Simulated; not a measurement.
Job for the program: R-r2SCAN/def2-TZVPPD on CH3NO (SMILES NC=O) with ghost functions, monomers drawn apart or pushed together. Files ending in .json are basis or fitting sets from the Basis Set Exchange.

Input:
```yaml
crystal:
  periodic: [false, false, false]
  atoms:
    - {symbol: N, position_ang: [-1.09715450, 0.05531233, 3.04996941]}
    - {symbol: C, position_ang: [0.10935212, 0.13225548, 3.66215908]}
    - {symbol: O, position_ang: [1.17704986, 0.16715236, 3.09264980]}
    - {symbol: H, position_ang: [-1.14303012, 0.02425430, 2.04407065]}
    - {symbol: H, position_ang: [-1.94830908, 0.03123581, 3.58257311]}
    - {symbol: H, position_ang: [0.02211615, 0.16071740, 4.76385830]}
basis:
  gaussian:
    orbitals: def2-TZVPPD.json
    ghost_atoms:
      - {symbol: C, position_ang: [-0.01887497, 0.02546749, -0.10358059]}
      - {symbol: H, position_ang: [0.69670926, 0.08019702, 0.71586449]}
      - {symbol: H, position_ang: [0.51196124, 0.02465682, -1.05456223]}
      - {symbol: H, position_ang: [-0.60206231, -0.89292528, -0.02499005]}
      - {symbol: H, position_ang: [-0.68415836, 0.88923236, -0.07213916]}
hamiltonian:
  xc: {name: r2SCAN}
scf: {lower_state_search: off}
```

Program output:

```
WARN dft: RAYON_NUM_THREADS=1 ignored (pool sized by the plan → 1); use --threads N
Functional definition: r2SCAN
these checks for a lower state are left out or cut short: stability, starts, cluster_reference, orbital_swaps, neighbouring_geometries, increment
integrals: 0.15 GiB planned
1078 factors; their error is unknown
mean field: 1.33 GiB planned
mean field evaluation 1: about -4615.3080 eV, gradient 6.4e1 eV
mean field evaluation 2: about -4597.6776 eV, gradient 1.1e2 eV
mean field evaluation 4: about -4622.5286 eV, gradient 9.4e0 eV
mean field evaluation 8: about -4622.6954 eV, gradient 2.2e-1 eV
mean field evaluation 16: about -4622.6837 eV, gradient 3.9e-5 eV
mean field -4622.68367244 eV, -169.8804915947 hartree, gradient 5.2e-6 eV, S^2 0.000000; 0 other end points of the search recorded, 0 dependent functions left out
reference -4622.68368880 eV, -169.8804921958 hartree; 12, 12 occupied and 258, 258 virtual orbitals, 1078 factors
Total energy: -4622.68368880 eV, -169.8804921958 hartree
Checks for a lower state left out: stability, starts, cluster_reference, orbital_swaps, neighbouring_geometries, increment
```

The calculation finished and met its thresholds.

Cost: roughly 4 core-seconds.
